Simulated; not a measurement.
C3H4S can be A, `C=CC=S`, or B, `CC1=CS1`.

Computed with an electronic-structure code on PBE0-D4/def2-TZVP structures; ΔE is electronic, products minus reactants. CBS: MP2 limit from def2 TZ/QZ plus the TZ coupled-cluster correction, frozen cores. Functionals use def2-TZVPP. B3LYP here is the variant with VWN-RPA as its local correlation; programs differ in this. One conformer a species, not always the lowest.

A:

Z-matrix (Å, degrees):
```
C
C 1 1.336
H 1 1.085 2 121.1
H 1 1.083 2 121.8 3 -180.0
C 2 1.442 1 121.8 3 -0.0
H 2 1.086 1 121.3 3 180.0
S 5 1.617 2 125.2 1 -180.0
H 5 1.093 2 114.9 1 0.0
```

B:

Z-matrix (Å, degrees):
```
C
C 1 1.458
H 1 1.094 2 110.0
H 1 1.092 2 110.8 3 -120.9
H 1 1.094 2 110.0 3 118.2
C 2 1.274 1 154.7 3 120.9
S 2 1.845 1 136.1 3 -59.1
H 6 1.075 2 151.9 1 -0.0
```

(1) Which is lower in electronic energy at CCSD(T)/CBS, and by how much? (An estimate is asked.)

(2) Give E(B) − E(A) in kJ/mol with PBE-D4, ωB97M-V, B3LYP, B3LYP-D4, CCSD/def2-TZVPP, MP2/def2-TZVPP, r2SCAN-D4. (Best estimate.)

(3) Does the order hold for the free energy at 298.15 K (harmonic terms from PBE0-D4)? (Estimate.)

Largest T1 diagnostic: 0.016.

## Answers

(1) The program gave: A, by 120.1 kJ/mol.

(2) The program gave: PBE-D4 114.2, ωB97M-V 112.4, B3LYP 130.5, B3LYP-D4 130.0, CCSD/def2-TZVPP 125.1, MP2/def2-TZVPP 112.1, r2SCAN-D4 121.4. None reverses the order clearly.

(3) Computed: Yes: G(B) − G(A) = +115.1 kJ/mol, for one conformer each.

From BLYP to BHLYP (50 % exact exchange), in def2-TZVPP and without D4, E(B) − E(A) moves by −3.9 kJ/mol. Leaving LDA and LC-ωPBE aside and taking each functional with its dispersion term where it has one, the values, not all of them listed here, spread over 25.1 kJ/mol, from ωB97X-V to BLYP-D4. LDA lies −8.5 kJ/mol from PBE without D4.

Wall times of runs on species here (8 atoms): BLYP-D4/def2-TZVPP single point (2 runs), 1.8 to 2.1 s each; PBE-D4/def2-TZVPP single point (2 runs), 2.1 to 2.5 s each; B3LYP-D4/def2-TZVPP single point (2 runs), 3.2 to 4.1 s each; B97M-V/def2-TZVPP single point (2 runs), 8 to 10 s each; PBE0-D4/def2-TZVP relaxation (2 runs), 21 to 23 s each; PBE0-D4/def2-TZVP vibrational analysis (2 runs), 80 to 96 s each. They ran on 2 threads of Arm Neoverse V1 or Arm Neoverse V2. The hosts were shared with other jobs. The program was a development build.
